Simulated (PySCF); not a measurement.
Compound: C4H5O2 (doublet state).
Bonds: O1–C2 (double), C2–C3, C3–C4, C4–O5, O5–C6, C2–C6. Hydrogens: H7 on C3; H8, H9 on C4; H10, H11 on C6.

The species is `O=C1[CH]COC1` [radical].

Theory: PySCF 2.14.0, UKS B3LYP, pcH-1 on C H O, non-relativistic, mean-field spin-orbit, GIAO. Geometry: GFN2-xTB; no solvent, vibrations or thermal averaging. Couplings are sensitive to structure, and on GFN2-xTB geometries they can be far from those on DFT ones. No stability test was run, so a lower SCF solution isn't excluded.

Principal values of hyperfine tensors in MHz (contact and dipolar terms together), for some of the nuclei:

| atom | isotope | A1 | A2 | A3 | alike by the symmetry of this geometry |
| --- | --- | --- | --- | --- | --- |
| H8 | 1H | 129.48 | 131.38 | 141.81 | H9 |
| C3 | 13C | -0.42 | 0.35 | 185.11 | none |
| C2 | 13C | -49.90 | -35.96 | -27.90 | none |
| C4 | 13C | -34.78 | -31.77 | -29.64 | none |
| O1 | 17O | -110.82 | 26.05 | 26.53 | none |
| H11 | 1H | 9.49 | 10.35 | 15.06 | H10 |
| C6 | 13C | -6.32 | -6.23 | -4.03 | none |
| O5 | 17O | 0.29 | 1.07 | 1.44 | none |

Give the isotropic coupling of each nucleus in MHz and in mT (g = 2.0052), and the anisotropic part.

a_iso = (A1 + A2 + A3)/3, Ti = Ai − a_iso; 1 mT corresponds to 28.065 MHz.

| atom | a_iso (MHz) | a_iso (mT) | T1 | T2 | T3 |
| --- | --- | --- | --- | --- | --- |
| H8 | 134.22 | 4.783 | -4.74 | -2.84 | 7.59 |
| C3 | 61.68 | 2.198 | -62.10 | -61.33 | 123.43 |
| C2 | -37.92 | -1.351 | -11.98 | 1.96 | 10.02 |
| C4 | -32.06 | -1.142 | -2.72 | 0.30 | 2.42 |
| O1 | -19.41 | -0.692 | -91.41 | 45.46 | 45.95 |
| H11 | 11.63 | 0.415 | -2.14 | -1.28 | 3.43 |
| C6 | -5.52 | -0.197 | -0.80 | -0.70 | 1.50 |
| O5 | 0.93 | 0.033 | -0.65 | 0.14 | 0.50 |

What spin density at the nucleus of C2 lies behind its contact coupling (g_N = 1.40482)?

a_FC = 800.24 MHz bohr³ × g_N × ρ(0)/(2S). With a_FC = -37.92 MHz and 2S = 1, ρ(0) = -0.03373 bohr⁻³.

H7 (1H, g_N = 5.58569) isn't in the table. Its spin density at the nucleus is -0.01094 bohr⁻³. What is its contact coupling?

By the same relation, a_FC = -48.9 MHz. Its full tensor has the principal values -77.02, -51.03, -18.66 MHz.

Which nucleus of the table has the largest anisotropic coupling, and what is its form?

C3: -62.1, -61.3, 123.4 MHz, axial, in the ratio −1:−1:+2, the form that spin in one p orbital centred on that nucleus gives.

What first-order splitting does C2 cause when the field lies along A1, A2 or A3 of its tensor (g taken as isotropic, no quadrupole term)?

2 lines (I = 1/2), spaced by |A_i|/(g × 13.996): 1.78, 1.28, 0.99 mT along the axes of A1, A2 and A3.

On an Arm Neoverse V1 with one thread (shared host), this took 28 s of wall time.
